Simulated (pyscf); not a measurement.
Structures and frequencies: ωB97X-D3(BJ)/def2-SVP in PySCF.

**Question.** Estimate the classical barrier height and the reaction energy of H₃C–N(CH₃)–Al(CH₃)–CH₃ + water (H₂O) -> H₃C–N(CH₃)–Al(CH₃)–OH + methane (CH₄) at ωB97M-D3(BJ)/def2-TZVP. The step runs on the singlet surface, breaks Al–C, H–O and forms Al–O, C–H; take the separated reactants as zero.

**Answer.** ΔE‡ = 4.7 kJ/mol, ΔE = -144.5 kJ/mol. Zero-point energy shifts the barrier by -1.1 kJ/mol. It is a four-centre exchange, with an imaginary mode of 1292i cm⁻¹. On the reactant side the descent ends in an adduct with a Al–O contact, 69.2 kJ/mol under the separated species and 71.2 kJ/mol under the saddle at ωB97X-D3(BJ)/def2-TZVP. What is counted as formed (Al–O) is already present as a longer contact in the reactant adduct; forming that adduct is a step of its own. At the saddle there is also a short Al–H contact that neither side keeps. H₃C–N(CH₃)–Al(CH₃)–CH₃ lies 50.6 kJ/mol over its isomer H₃C–CH₂–CH₂–Al(CH₃)–NH₂ (electronic energy, ωB97M-D3(BJ)/def2-TZVP). One saddle was located; it need not be the lowest between these sides.
